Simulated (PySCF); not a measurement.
# ClHOSi (SMILES O[Si]Cl) at HF/6-31G (density fitting, C-PCM nitromethane, max memory mb 1860)

Aim: a geometry optimisation of ClHOSi. The job is set up through a Python script.

The results are computed with PySCF 2.14.0.

## (1) The system as given

ClHOSi: 4 atoms, total charge 0, spin state singlet. As SMILES, `O[Si]Cl`. The shape was changed from the relaxed one by the stated rule. At this shape the atoms don't form one bonded unit as the SMILES string has it. The run starts from this shape.

Bond lengths: O1–Si2 1.637 Å, O1–H4 0.963 Å. Angles: Si2–O1–H4 120.4°. A long contact: Si2–Cl3 3.166 Å.

## (2) A structure relaxation at HF/6-31G (density fitting, C-PCM nitromethane, max memory mb 1860)

job.py

```python
from pyscf import gto, solvent
from pyscf import df
from pyscf.geomopt.geometric_solver import kernel as optimise

molecule = gto.M(
    atom='''
O   -1.960050   0.405850  -0.195900
Si  -1.482450  -0.834050   0.759800
Cl   1.662300  -0.701000   0.421400
H   -1.309050   0.936050  -0.667200
''',
    max_memory=1860,
    charge=0,
    cart=True,
    verbose=4,
    basis='6-31g',
)

myscf = molecule.RHF()
myscf = myscf.density_fit(auxbasis=df.aug_etb(molecule, beta=2.0))
myscf = myscf.PCM()
myscf.with_solvent.method = 'C-PCM'
myscf.with_solvent.eps = 36.562  # nitromethane
converged, mol_eq = optimise(myscf, maxsteps=50, convergence_set='NWCHEM_LOOSE')
print('converged:', converged)
print(mol_eq.tostring())

myscf.reset(mol_eq)
molecule = mol_eq
myscf.kernel()
etot = myscf.e_tot
print('E = %.10f Eh' % etot)
```

The run is started by

```sh
$ OMP_NUM_THREADS=1 python job.py
```

Log:

```text
PySCF version 2.14.0

[INPUT] num. atoms = 4
[INPUT] num. electrons = 40
[INPUT] charge = 0
[INPUT] spin (= nelec alpha-beta = 2S) = 0
[INPUT] symmetry False subgroup None
[INPUT] Mole.unit = angstrom
[INPUT] Cartesian GTO integrals (6d 10f)
[INPUT] Symbol           X                Y                Z      unit          X                Y                Z       unit  Magmom
[INPUT]  1 O     -1.960050000000   0.405850000000  -0.195900000000 AA   -3.703957690454   0.766945347655  -0.370197347802 Bohr   0.0
[INPUT]  2 Si    -1.482450000000  -0.834050000000   0.759800000000 AA   -2.801424493361  -1.576126074193   1.435813909445 Bohr   0.0
[INPUT]  3 Cl     1.662300000000  -0.701000000000   0.421400000000 AA    3.141291736865  -1.324698013320   0.796330588892 Bohr   0.0
[INPUT]  4 H     -1.309050000000   0.936050000000  -0.667200000000 AA   -2.473745983362   1.768878138899  -1.260825270310 Bohr   0.0

nuclear repulsion = 104.919458514527
number of shells = 21
number of NR pGTOs = 118
number of NR cGTOs = 37
basis = 6-31g
ecp = {}
ETB for O: l = 0, exps = 0.5400116 * 2^n , n = 0..14
ETB for O: l = 1, exps = 0.5400116 * 2^n , n = 0..10
ETB for O: l = 2, exps = 0.5400116 * 2^n , n = 0..5
ETB for H: l = 0, exps = 0.3225556 * 2^n , n = 0..6
ETB for Cl: l = 0, exps = 0.285314 * 2^n , n = 0..17
ETB for Cl: l = 1, exps = 0.285314 * 2^n , n = 0..14
ETB for Cl: l = 2, exps = 0.285314 * 2^n , n = 0..11
ETB for Si: l = 0, exps = 0.1556738 * 2^n , n = 0..17
ETB for Si: l = 1, exps = 0.1556738 * 2^n , n = 0..14
ETB for Si: l = 2, exps = 0.1556738 * 2^n , n = 0..11
Create scanner for <class 'pyscf.solvent.grad.pcm.PCMGradients'>
Create scanner for <class 'pyscf.solvent._attach_solvent.PCMDFRHF'>

convergence_set           NWCHEM_LOOSE
maxiter                   50
----------------------------------------------------------
Custom engine selected.
Bonds will be generated from interatomic distances less than 1.20 times sum of covalent radii
Creating artificial bond to isolated atom: 3-2
12 internal coordinates being used (instead of 12 Cartesians)
Internal coordinate system (atoms numbered from 1):
Distance 1-2
Distance 1-4
Distance 2-3
Angle 2-1-4
Angle 1-2-3
Dihedral 4-1-2-3
Translation-X 1-4
Translation-Y 1-4
Translation-Z 1-4
Rotation-A 1-4
Rotation-B 1-4
Rotation-C 1-4
> ===== Optimization Info: ====
> Job type: Energy minimization
> Maximum number of optimization cycles: 50
> Initial / maximum trust radius (Angstrom): 0.100 / 0.300
> Convergence Criteria:
> Will converge when all 5 criteria are reached:
>  |Delta-E| < 1.00e-06
>  RMS-Grad  < 3.00e-03
>  Max-Grad  < 4.50e-03
>  RMS-Disp  < 3.60e-03
>  Max-Disp  < 5.40e-03
> === End Optimization Info ===

Geometry optimization cycle 1
Cartesian coordinates (Angstrom)
 Atom        New coordinates             dX        dY        dZ
   O  -1.960050   0.405850  -0.195900    0.000000  0.000000  0.000000
  Si  -1.482450  -0.834050   0.759800    0.000000  0.000000  0.000000
  Cl   1.662300  -0.701000   0.421400    0.000000  0.000000  0.000000
   H  -1.309050   0.936050  -0.667200    0.000000 -0.000000  0.000000

WARN: Mole.unit (angstrom) is changed to Bohr

New geometry
   1 O     -1.960050000000   0.405850000000  -0.195900000000 AA   -3.703957690454   0.766945347655  -0.370197347802 Bohr
   2 Si    -1.482450000000  -0.834050000000   0.759800000000 AA   -2.801424493361  -1.576126074193   1.435813909445 Bohr
   3 Cl     1.662300000000  -0.701000000000   0.421400000000 AA    3.141291736865  -1.324698013320   0.796330588892 Bohr
   4 H     -1.309050000000   0.936050000000  -0.667200000000 AA   -2.473745983362   1.768878138899  -1.260825270310 Bohr

******** <class 'pyscf.scf.hf.PCMDFRHF_Scanner'> ********
method = PCMDFRHF_Scanner
initial guess = minao
damping factor = 0
level_shift factor = 0
DIIS = <class 'pyscf.scf.diis.CDIIS'>
diis_start_cycle = 1
diis_space = 8
diis_damp = 0
SCF conv_tol = 1e-09
SCF conv_tol_grad = None
SCF max_cycles = 50
direct_scf = False
******** <class 'pyscf.solvent.pcm.PCM'> (In testing) ********

WARN: PCM is an experimental feature. It is still in testing.
Features and APIs may be changed in the future.

[... 8 lines left out ...]
Solvent Energy = -0.000140071489603859
[... 11 lines left out ...]
Solvent Energy = -0.0520489625428891
[... 11 lines left out ...]
Solvent Energy = -0.0517316224533882
[... 11 lines left out ...]
Solvent Energy = -0.0516615317217532
[... 9 lines left out ...]
converged SCF energy = -823.808571239476
[... 52 lines left out ...]
Solvent Energy = -0.0492237447295575
[... 11 lines left out ...]
Solvent Energy = -0.0467280981702627
[... 11 lines left out ...]
Solvent Energy = -0.0464434619200949
[... 11 lines left out ...]
Solvent Energy = -0.0464332193972793
[... 54 lines left out ...]
Solvent Energy = -0.0420936278275047
[... 11 lines left out ...]
Solvent Energy = -0.0382880933622446
[... 11 lines left out ...]
Solvent Energy = -0.037949551260746
[... 11 lines left out ...]
Solvent Energy = -0.0379394952466282
[... 54 lines left out ...]
Solvent Energy = -0.0328003085975018
[... 11 lines left out ...]
Solvent Energy = -0.0243302848110564
[... 11 lines left out ...]
Solvent Energy = -0.0238750202529103
[... 11 lines left out ...]
Solvent Energy = -0.0238624983587011
[... 48 lines left out ...]
WARN: PCM is an experimental feature. It is still in testing.
[... 17 lines left out ...]
Solvent Energy = -0.0195671093154069
[... 11 lines left out ...]
Solvent Energy = -0.019336066740456
[... 11 lines left out ...]
Solvent Energy = -0.0193255306868956
[... 48 lines left out ...]
WARN: PCM is an experimental feature. It is still in testing.
[... 17 lines left out ...]
Solvent Energy = -0.0217196903723143
[... 11 lines left out ...]
Solvent Energy = -0.0218724294339565
[... 11 lines left out ...]
Solvent Energy = -0.0218753370024159
[... 48 lines left out ...]
WARN: PCM is an experimental feature. It is still in testing.
[... 17 lines left out ...]
Solvent Energy = -0.0214082091009728
[... 11 lines left out ...]
Solvent Energy = -0.0213319060277286
[... 11 lines left out ...]
Solvent Energy = -0.0213291205431642
[... 54 lines left out ...]
Solvent Energy = -0.0209706427644397
[... 11 lines left out ...]
Solvent Energy = -0.0201849395792269
[... 11 lines left out ...]
Solvent Energy = -0.0201196735384654
[... 11 lines left out ...]
Solvent Energy = -0.0201169826669903
[... 54 lines left out ...]
Solvent Energy = -0.0205007972068404
[... 11 lines left out ...]
Solvent Energy = -0.0184556005800525
[... 11 lines left out ...]
Solvent Energy = -0.0183241771073131
[... 11 lines left out ...]
Solvent Energy = -0.0183208588866604
[... 49 lines left out ...]
WARN: PCM is an experimental feature. It is still in testing.
[... 17 lines left out ...]
Solvent Energy = -0.0187459476374175
[... 11 lines left out ...]
Solvent Energy = -0.0188321212863092
[... 11 lines left out ...]
Solvent Energy = -0.0188382106347789
[... 48 lines left out ...]
WARN: PCM is an experimental feature. It is still in testing.
[... 17 lines left out ...]
Solvent Energy = -0.0182571129592183
[... 11 lines left out ...]
Solvent Energy = -0.018248981810767
[... 11 lines left out ...]
Solvent Energy = -0.0182493386495008
[... 54 lines left out ...]
Solvent Energy = -0.0184080907981603
[... 11 lines left out ...]
Solvent Energy = -0.0185292416862258
[... 11 lines left out ...]
Solvent Energy = -0.0185375828006937
[... 48 lines left out ...]
WARN: PCM is an experimental feature. It is still in testing.
[... 17 lines left out ...]
Solvent Energy = -0.018479608994746
[... 11 lines left out ...]
Solvent Energy = -0.0184727572812576
[... 48 lines left out ...]
WARN: PCM is an experimental feature. It is still in testing.
[... 17 lines left out ...]
Solvent Energy = -0.0184871918196077
[... 11 lines left out ...]
Solvent Energy = -0.0184889371505021
[... 17 lines left out ...]
converged: True
[... 5 lines left out ...]
******** <class 'pyscf.solvent._attach_solvent.PCMDFRHF'> ********
method = PCMDFRHF
initial guess = minao
damping factor = 0
level_shift factor = 0
DIIS = <class 'pyscf.scf.diis.CDIIS'>
diis_start_cycle = 1
diis_space = 8
diis_damp = 0
SCF conv_tol = 1e-09
SCF conv_tol_grad = None
SCF max_cycles = 50
direct_scf = False
******** <class 'pyscf.solvent.pcm.PCM'> (In testing) ********

WARN: PCM is an experimental feature. It is still in testing.
Features and APIs may be changed in the future.

lebedev_order = 29 (302 grids per sphere)
eps = 36.562
frozen = False
Set gradient conv threshold to 3.16228e-05
Initial guess from minao.
******** <class 'pyscf.df.df.DF'> ********
auxbasis = {'O': [[0, [np.float64(8847.5500544), 1]], [0, [np.float64(4423.7750272), 1]], [0, [np.float64(2211.8875136), 1]], [0, [np.float64(1105.9437568), 1]], [0, [np.float64(552.9718784), 1]], [0, [np.float64(276.4859392), 1]], [0, [np.float64(138.2429696), 1]], [0, [np.float64(69.1214848), 1]], [0, [np.float64(34.5607424), 1]], [0, [np.float64(17.2803712), 1]], [0, [np.float64(8.6401856), 1]], [0, [np.float64(4.3200928), 1]], [0, [np.float64(2.1600464), 1]], [0, [np.float64(1.0800232), 1]], [0, [np.float64(0.5400116), 1]], [1, [np.float64(552.9718784), 1]], [1, [np.float64(276.4859392), 1]], [1, [np.float64(138.2429696), 1]], [1, [np.float64(69.1214848), 1]], [1, [np.float64(34.5607424), 1]], [1, [np.float64(17.2803712), 1]], [1, [np.float64(8.6401856), 1]], [1, [np.float64(4.3200928), 1]], [1, [np.float64(2.1600464), 1]], [1, [np.float64(1.0800232), 1]], [1, [np.float64(0.5400116), 1]], [2, [np.float64(17.2803712), 1]], [2, [np.float64(8.6401856), 1]], [2, [np.float64(4.3200928), 1]], [2, [np.float64(2.1600464), 1]], [2, [np.float64(1.0800232), 1]], [2, [np.float64(0.5400116), 1]]], 'H': [[0, [np.float64(20.6435584), 1]], [0, [np.float64(10.3217792), 1]], [0, [np.float64(5.1608896), 1]], [0, [np.float64(2.5804448), 1]], [0, [np.float64(1.2902224), 1]], [0, [np.float64(0.6451112), 1]], [0, [np.float64(0.3225556), 1]]], 'Cl': [[0, [np.float64(37396.676608), 1]], [0, [np.float64(18698.338304), 1]], [0, [np.float64(9349.169152), 1]], [0, [np.float64(4674.584576), 1]], [0, [np.float64(2337.292288), 1]], [0, [np.float64(1168.646144), 1]], [0, [np.float64(584.323072), 1]], [0, [np.float64(292.161536), 1]], [0, [np.float64(146.080768), 1]], [0, [np.float64(73.040384), 1]], [0, [np.float64(36.520192), 1]], [0, [np.float64(18.260096), 1]], [0, [np.float64(9.130048), 1]], [0, [np.float64(4.565024), 1]], [0, [np.float64(2.282512), 1]], [0, [np.float64(1.141256), 1]], [0, [np.float64(0.570628), 1]], [0, [np.float64(0.285314), 1]], [1, [np.float64(4674.584576), 1]], [1, [np.float64(2337.292288), 1]], [1, [np.float64(1168.646144), 1]], [1, [np.float64(584.323072), 1]], [1, [np.float64(292.161536), 1]], [1, [np.float64(146.080768), 1]], [1, [np.float64(73.040384), 1]], [1, [np.float64(36.520192), 1]], [1, [np.float64(18.260096), 1]], [1, [np.float64(9.130048), 1]], [1, [np.float64(4.565024), 1]], [1, [np.float64(2.282512), 1]], [1, [np.float64(1.141256), 1]], [1, [np.float64(0.570628), 1]], [1, [np.float64(0.285314), 1]], [2, [np.float64(584.323072), 1]], [2, [np.float64(292.161536), 1]], [2, [np.float64(146.080768), 1]], [2, [np.float64(73.040384), 1]], [2, [np.float64(36.520192), 1]], [2, [np.float64(18.260096), 1]], [2, [np.float64(9.130048), 1]], [2, [np.float64(4.565024), 1]], [2, [np.float64(2.282512), 1]], [2, [np.float64(1.141256), 1]], [2, [np.float64(0.570628), 1]], [2, [np.float64(0.285314), 1]]], 'Si': [[0, [np.float64(20404.4763136), 1]], [0, [np.float64(10202.2381568), 1]], [0, [np.float64(5101.1190784), 1]], [0, [np.float64(2550.5595392), 1]], [0, [np.float64(1275.2797696), 1]], [0, [np.float64(637.6398848), 1]], [0, [np.float64(318.8199424), 1]], [0, [np.float64(159.4099712), 1]], [0, [np.float64(79.7049856), 1]], [0, [np.float64(39.8524928), 1]], [0, [np.float64(19.9262464), 1]], [0, [np.float64(9.9631232), 1]], [0, [np.float64(4.9815616), 1]], [0, [np.float64(2.4907808), 1]], [0, [np.float64(1.2453904), 1]], [0, [np.float64(0.6226952), 1]], [0, [np.float64(0.3113476), 1]], [0, [np.float64(0.1556738), 1]], [1, [np.float64(2550.5595392), 1]], [1, [np.float64(1275.2797696), 1]], [1, [np.float64(637.6398848), 1]], [1, [np.float64(318.8199424), 1]], [1, [np.float64(159.4099712), 1]], [1, [np.float64(79.7049856), 1]], [1, [np.float64(39.8524928), 1]], [1, [np.float64(19.9262464), 1]], [1, [np.float64(9.9631232), 1]], [1, [np.float64(4.9815616), 1]], [1, [np.float64(2.4907808), 1]], [1, [np.float64(1.2453904), 1]], [1, [np.float64(0.6226952), 1]], [1, [np.float64(0.3113476), 1]], [1, [np.float64(0.1556738), 1]], [2, [np.float64(318.8199424), 1]], [2, [np.float64(159.4099712), 1]], [2, [np.float64(79.7049856), 1]], [2, [np.float64(39.8524928), 1]], [2, [np.float64(19.9262464), 1]], [2, [np.float64(9.9631232), 1]], [2, [np.float64(4.9815616), 1]], [2, [np.float64(2.4907808), 1]], [2, [np.float64(1.2453904), 1]], [2, [np.float64(0.6226952), 1]], [2, [np.float64(0.3113476), 1]], [2, [np.float64(0.1556738), 1]]]}
PCM E_diel = -0.000142026158880636
Solvent Energy = -0.000142026158880636
init E= -823.708005220362
  HOMO = -0.292463455267873  LUMO = -0.0143878631000665  gap/eV = 7.56682
PCM E_diel = -0.023982724591317
Solvent Energy = -0.023982724591317
cycle= 1 E= -823.78044057054  delta_E= -0.0724  |g|= 0.477  |ddm|= 1.83
  HOMO = -0.386030431184483  LUMO = 0.010187645836818  gap/eV = 10.78164
PCM E_diel = -0.0176655382444086
Solvent Energy = -0.0176655382444086
cycle= 2 E= -823.823382920759  delta_E= -0.0429  |g|= 0.294  |ddm|= 0.759
  HOMO = -0.397520703966462  LUMO = 0.0162860670266141  gap/eV = 11.26026
PCM E_diel = -0.0184409453180625
Solvent Energy = -0.0184409453180625
cycle= 3 E= -823.840450646605  delta_E= -0.0171  |g|= 0.036  |ddm|= 0.207
  HOMO = -0.396782026619422  LUMO = 0.0244010542961042  gap/eV = 11.46098
PCM E_diel = -0.0186369260786617
Solvent Energy = -0.0186369260786617
cycle= 4 E= -823.840904106933  delta_E= -0.000453  |g|= 0.0101  |ddm|= 0.061
  HOMO = -0.394870860525002  LUMO = 0.0251956479677142  gap/eV = 11.43059
PCM E_diel = -0.0185347296038009
Solvent Energy = -0.0185347296038009
cycle= 5 E= -823.840971406888  delta_E= -6.73e-05  |g|= 0.00285  |ddm|= 0.0256
  HOMO = -0.395114216784801  LUMO = 0.0249882848251359  gap/eV = 11.43157
PCM E_diel = -0.0185159464085841
Solvent Energy = -0.0185159464085841
cycle= 6 E= -823.840981231462  delta_E= -9.82e-06  |g|= 0.000692  |ddm|= 0.0127
  HOMO = -0.395022862846647  LUMO = 0.0250868857290039  gap/eV = 11.43177
PCM E_diel = -0.0184977413554877
Solvent Energy = -0.0184977413554877
cycle= 7 E= -823.840981829195  delta_E= -5.98e-07  |g|= 0.000147  |ddm|= 0.00332
  HOMO = -0.395008890037442  LUMO = 0.0250895449460316  gap/eV = 11.43146
PCM E_diel = -0.0184906261648539
Solvent Energy = -0.0184906261648539
cycle= 8 E= -823.840981852283  delta_E= -2.31e-08  |g|= 2.76e-05  |ddm|= 0.000603
  HOMO = -0.395008188840502  LUMO = 0.0250884683180506  gap/eV = 11.43141
PCM E_diel = -0.0184892770032804
Solvent Energy = -0.0184892770032804
cycle= 9 E= -823.840981853098  delta_E= -8.14e-10  |g|= 5.7e-06  |ddm|= 0.0001
  HOMO = -0.395008220684708  LUMO = 0.0250887057778706  gap/eV = 11.43142
PCM E_diel = -0.0184891711478541
Solvent Energy = -0.0184891711478541
Extra cycle  E= -823.840981853126  delta_E= -2.79e-11  |g|= 2.67e-06  |ddm|= 1.39e-05
converged SCF energy = -823.840981853126
E = -823.8409818531 Eh
```

Run time: 77 s. Hardware: 1 thread of Intel Xeon Platinum 8259CL at 2.50GHz (Skylake/Cascade Lake), shared host; peak memory 0.24 GiB.

Step by step:

| step | energy from the first frame kept (eV) | largest force (eV/Å) |
| --- | --- | --- |
| 0 | 0.0000 | 1.3255 |
| 1 | -0.2792 | 1.0252 |
| 2 | -0.5175 | 1.4283 |
| 3 | -0.7785 | 0.6370 |
| 4 | -0.7861 | 0.4262 |
| 5 | -0.8113 | 0.2669 |
| 6 | -0.8232 | 0.3608 |
| 7 | -0.8598 | 0.4720 |
| 8 | -0.8246 | 0.5015 |
| 9 | -0.8745 | 0.1429 |
| 10 | -0.8812 | 0.0793 |
| 11 | -0.8819 | 0.0381 |
| 12 | -0.8819 | 0.0100 |
| 13 | -0.8819 | 0.0038 |

After the run. Bond lengths: O1–Si2 1.661 Å, Si2–Cl3 2.360 Å, O1–H4 0.951 Å. Angles: O1–Si2–Cl3 98.8°, Si2–O1–H4 140.9°.

## (3) Outcome

Level: HF/6-31G (density fitting, C-PCM nitromethane, max memory mb 1860).

| quantity | value |
| --- | --- |
| total energy at the end | -823.84098 Eh |
| dipole moment | 4.29 D |
| HOMO energy | -10.75 eV |
| LUMO energy | 0.68 eV |
| HOMO–LUMO gap | 11.43 eV |
| solvent term in the energy | -48.5 kJ/mol |

What this shows: At the final geometry: Bond lengths: O1–Si2 1.661 Å, Si2–Cl3 2.360 Å, O1–H4 0.951 Å. Angles: O1–Si2–Cl3 98.8°, Si2–O1–H4 140.9°. The optimisation took 13 steps and changed the energy by -0.882 eV. Mulliken charges run from -1.03 on O1 to +1.20 on Si2; they depend strongly on the basis.
